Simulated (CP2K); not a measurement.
# PM6 run of C3H6FN (SMILES C=C(N)CF)

What is the vertical electron affinity of C3H6FN at PM6? 

Program for the calculation: CP2K 2026.2.

3 further runs of the same task are left out: 1 that didn't finish, 2 set aside as unsound or not needed.

## 1. The system as given

The species is C3H6FN (11 atoms), meant as a singlet with charge 0. SMILES: `C=C(N)CF`. Geometry: relaxed at GFN2-xTB. This is one conformer, not always the lowest.

Bond lengths: C1–C2 1.331 Å, C2–N3 1.384 Å, C2–C4 1.506 Å, C4–F5 1.380 Å, C1–H6 1.075 Å, C1–H7 1.073 Å, N3–H8 1.009 Å, N3–H9 1.008 Å, C4–H10 1.097 Å, C4–H11 1.092 Å. Some angles: C1–C2–N3 124.4°, C1–C2–C4 121.9°, N3–C2–C4 113.6°, C2–C4–F5 110.6°, C2–C1–H6 121.4°, C2–C1–H7 121.6°, C2–N3–H8 115.0°, C2–N3–H9 115.2°, C2–C4–H10 110.9°, C2–C4–H11 111.6°.

## 2. Energy and gradient at PM6

File gas.inp:

```
&global
    project gas
    run_type ENERGY_FORCE
    print_level MEDIUM
&end global

&force_eval
    method Quickstep
    &dft
        &qs
            method PM6
            eps_default 1.0E-10
            &se
                &coulomb
                    cutoff [angstrom] 50
                    rc_range [angstrom] 0
                &end coulomb
                &exchange
                    cutoff [angstrom] 50
                    rc_range [angstrom] 0
                &end exchange
            &end se
        &end qs
        &poisson
            periodic NONE
            poisson_solver ANALYTIC
        &end poisson
        &scf
            scf_guess ATOMIC
            eps_scf 1.0E-06
            max_scf 100
            added_mos 8
            &diagonalization
                algorithm STANDARD
            &end diagonalization
            &mixing
                method DIRECT_P_MIXING
                alpha 0.4
            &end mixing
        &end scf
        &print
            &moments
                periodic F
                reference COM
                max_moment 1
            &end moments
            &mo ON
                energies T
                occupation_numbers T
                ndigits 6
                &each
                    qs_scf 0
                &end each
                add_last NUMERIC
            &end mo
            &hirshfeld OFF
            &end hirshfeld
        &end print
    &end dft
    &subsys
        &cell
            abc 10.6 11.9 11.7
            periodic NONE
        &end cell
        &coord
            C     -0.762930     1.283120     0.132730
            C     -0.075640     0.176690    -0.139260
            N      0.559610    -0.072320    -1.343240
            C     -0.012460    -0.977530     0.825490
            F      1.292780    -1.390580     1.002530
            H     -0.824920     2.091800    -0.573230
            H     -1.300770     1.399260     1.054030
            H      1.344080    -0.704420    -1.288380
            H      0.734290     0.740350    -1.912920
            H     -0.556510    -1.844970     0.433130
            H     -0.397530    -0.701390     1.809140
        &end coord
        &topology
            &center_coordinates
            &end center_coordinates
        &end topology
    &end subsys
    &print
        &forces ON
        &end forces
    &end print
&end force_eval
```

Started as:

```
$ OMP_NUM_THREADS=1 cp2k.psmp -i gas.inp > gas.out 2>&1
```

Log (excerpt; [...] marks lines left out):

```text
CP2K| version string:                                       CP2K version 2026.2
[...]
 GLOBAL| Method name                                                        CP2K
[...]
 GLOBAL| Run type                                                   ENERGY_FORCE
[...]
                             - Atoms:                                         11
[...]
                             - Spherical basis functions:                     26
[...]
 Number of electrons:                                                         30
[...]
     1 P_Mix/Diag. 0.40E+00    0.0     0.73987107       -32.7689475838 -3.28E+01
[...]
    20 DIIS/Diag.  0.31E-06    0.0     0.00000039       -40.4019862774 -3.92E-12
  *** SCF run converged in    20 steps ***
  Core-core repulsion energy [eV]:                           2352.31203164272756
  Core Hamiltonian energy [eV]:                             -1799.78999631729903
  Two-electron integral energy [eV]:                        -3303.83198497484636
  Electronic energy [eV]:                                   -3451.70598880472244
  Total energy [eV]:                                        -1099.39395716199465
  Atomic reference energy [eV]:                              1097.70241959444456
  Heat of formation [kcal/mol]:                               -39.00778607652229
[...]
 SE_DIPOLE| Moment [Debye]         -0.29601275      -0.08579972       0.34799315
 SE_DIPOLE| Derivative [a.u.]       0.00000000       0.00000000       0.00000000
 ENERGY| Total FORCE_EVAL ( QS ) energy [hartree]            -40.401986277413187
 FORCES| Atomic forces [hartree/bohr]
 FORCES|   Atom     x               y               z               |f|
 FORCES|      1 -7.30755610E-03  9.84895753E-03  1.49642678E-03   1.23548223E-02
 FORCES|      2 -9.87521467E-04 -6.82795825E-03  1.96118258E-02   2.07898995E-02
 FORCES|      3  1.08681043E-02 -3.05331122E-03 -2.59188711E-02   2.82705903E-02
 FORCES|      4  5.93236656E-03 -5.60975888E-03  4.01487070E-03   9.09843692E-03
 FORCES|      5 -2.93238125E-03  2.10751858E-03  2.21921750E-03   4.23856352E-03
 FORCES|      6 -3.30868085E-03  4.16448299E-03  3.00799395E-03   6.11050859E-03
 FORCES|      7 -2.49364597E-03  5.18590601E-03 -2.95269638E-04   5.76186390E-03
 FORCES|      8  3.82252112E-03  3.88995370E-05 -6.86730907E-03   7.85958744E-03
 FORCES|      9  3.25918832E-03  7.75815875E-05 -4.32433845E-03   5.41555449E-03
 FORCES|     10 -4.62121043E-03 -6.08690266E-03 -1.35511850E-03   7.76159237E-03
 FORCES|     11 -2.23118422E-03  1.54584777E-04  8.41057202E-03   8.70286167E-03
 FORCES| Sum    -3.33066907E-15  4.61436445E-16  1.34614542E-15
 FORCES| Total atomic force                                       3.62193147E-15
[...]
```

Run time: 0.26 s. Hardware: 1 thread of Arm Neoverse V1, shared host.

## 3. The doublet anion at the same level

File gas.inp:

```
&GLOBAL
  PROJECT gas
  RUN_TYPE ENERGY_FORCE
  PRINT_LEVEL MEDIUM
&END GLOBAL

&FORCE_EVAL
  METHOD QUICKSTEP
  &DFT
    CHARGE -1
    MULTIPLICITY 2
    UKS T
    &QS
      METHOD PM6
      EPS_DEFAULT 1.0E-10
      &SE
        &COULOMB
          CUTOFF [angstrom] 50
          RC_RANGE [angstrom] 0
        &END COULOMB
        &EXCHANGE
          CUTOFF [angstrom] 50
          RC_RANGE [angstrom] 0
        &END EXCHANGE
      &END SE
    &END QS
    &POISSON
      PERIODIC NONE
      POISSON_SOLVER ANALYTIC
    &END POISSON
    &SCF
      SCF_GUESS ATOMIC
      EPS_SCF 1.0E-06
      MAX_SCF 100
      ADDED_MOS 2
      &DIAGONALIZATION
        ALGORITHM STANDARD
      &END DIAGONALIZATION
      &MIXING
        METHOD DIRECT_P_MIXING
        ALPHA 0.4
      &END MIXING
    &END SCF
    &PRINT
      &MOMENTS
        PERIODIC F
        REFERENCE COM
        MAX_MOMENT 1
      &END MOMENTS
      &MO ON
        ENERGIES T
        OCCUPATION_NUMBERS T
        NDIGITS 6
        &EACH
          QS_SCF 0
        &END EACH
        ADD_LAST NUMERIC
      &END MO
      &HIRSHFELD OFF
      &END HIRSHFELD
    &END PRINT
  &END DFT
  # structure
  &SUBSYS
    &CELL
      ABC 10.6 11.9 11.7
      PERIODIC NONE
    &END CELL
    &COORD
      C     -0.762930     1.283120     0.132730
      C     -0.075640     0.176690    -0.139260
      N      0.559610    -0.072320    -1.343240
      C     -0.012460    -0.977530     0.825490
      F      1.292780    -1.390580     1.002530
      H     -0.824920     2.091800    -0.573230
      H     -1.300770     1.399260     1.054030
      H      1.344080    -0.704420    -1.288380
      H      0.734290     0.740350    -1.912920
      H     -0.556510    -1.844970     0.433130
      H     -0.397530    -0.701390     1.809140
    &END COORD
    &TOPOLOGY
      &CENTER_COORDINATES
      &END CENTER_COORDINATES
    &END TOPOLOGY
  &END SUBSYS
  &PRINT
    &FORCES ON
    &END FORCES
  &END PRINT
&END FORCE_EVAL
```

Started as:

```
$ OMP_NUM_THREADS=1 cp2k.psmp gas.inp > gas.out
```

Log (excerpt; [...] marks lines left out):

```text
CP2K| version string:                                       CP2K version 2026.2
[...]
 GLOBAL| Method name                                                        CP2K
[...]
 GLOBAL| Run type                                                   ENERGY_FORCE
[...]
                             - Atoms:                                         11
[...]
                             - Spherical basis functions:                     26
[...]
 Number of electrons:                                                         16
[...]
     1 P_Mix/Diag. 0.40E+00    0.0     0.37630964       -33.0012268386 -3.30E+01
[...]
    23 DIIS/Diag.  0.38E-06    0.0     0.00000071       -40.3793040248 -8.68E-12
  *** SCF run converged in    23 steps ***
  Core-core repulsion energy [eV]:                           2352.31203164272756
  Core Hamiltonian energy [eV]:                             -1834.47452520198567
  Two-electron integral energy [eV]:                        -3233.22849624277478
  Electronic energy [eV]:                                   -3451.08877332337306
  Total energy [eV]:                                        -1098.77674168064550
  Atomic reference energy [eV]:                              1097.70241959444456
  Heat of formation [kcal/mol]:                               -24.77445781857543
[...]
 SE_DIPOLE| Moment [Debye]         -2.19208154       2.83478672      -0.61359052
 SE_DIPOLE| Derivative [a.u.]       0.00000000       0.00000000       0.00000000
 ENERGY| Total FORCE_EVAL ( QS ) energy [hartree]            -40.379304024848189
[...]
```

Run time: 0.32 s. Hardware: 1 thread of Arm Neoverse V1, shared host.

## 4. Summary of results

Level: PM6.

| quantity | value |
| --- | --- |
| singlet C3H6FN: total energy | -40.40199 Eh |
| singlet C3H6FN: dipole moment | 0.46 D |
| singlet C3H6FN: HOMO energy | -8.97 eV |
| singlet C3H6FN: LUMO energy | 1.01 eV |
| singlet C3H6FN: HOMO–LUMO gap | 9.98 eV |
| singlet C3H6FN: heat of formation at this unrelaxed shape | -39.0 kcal/mol |
| singlet C3H6FN: largest force on an atom | 1.454 eV/Å |
| doublet anion: total energy | -40.37930 Eh |
| doublet anion: HOMO energy (highest over α and β) | 0.23 eV |
| doublet anion: LUMO energy (lowest over α and β) | 8.05 eV |
| doublet anion: heat of formation at this unrelaxed shape | -24.8 kcal/mol |
| doublet anion: largest force on an atom | 4.163 eV/Å |
| vertical electron affinity (to the doublet anion) | -0.617 eV |

In words: The anion lies 0.62 eV (14.2 kcal/mol) above the neutral: the electron isn't bound at this level. The largest force (singlet C3H6FN) is 1.45 eV/Å: the shape isn't a stationary point for this species at this level. The HOMO (doublet anion) lies at positive energy, 0.23 eV: the electron is unbound at this level or held by a compact basis; values depend on the basis.
